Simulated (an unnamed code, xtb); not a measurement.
System: N₂, charge 0, multiplicity 1. SMILES: N#N

Atoms: N1, N2. Bonds: N1-N2.

Optimised bond lengths (Å) and angles (degrees) at several levels: GFN1-xTB with xtb; GFN2-xTB with xtb; HF/def2-TZVP with the unnamed code; PBE/def2-TZVP with the unnamed code; wB97X-V/def2-TZVP with the unnamed code.

| coordinate | GFN1-xTB | GFN2-xTB | HF/def2-TZVP | PBE/def2-TZVP | wB97X-V/def2-TZVP |
|---|---|---|---|---|---|
| N1-N2 | 1.099 | 1.098 | 1.066 | 1.103 | 1.091 |
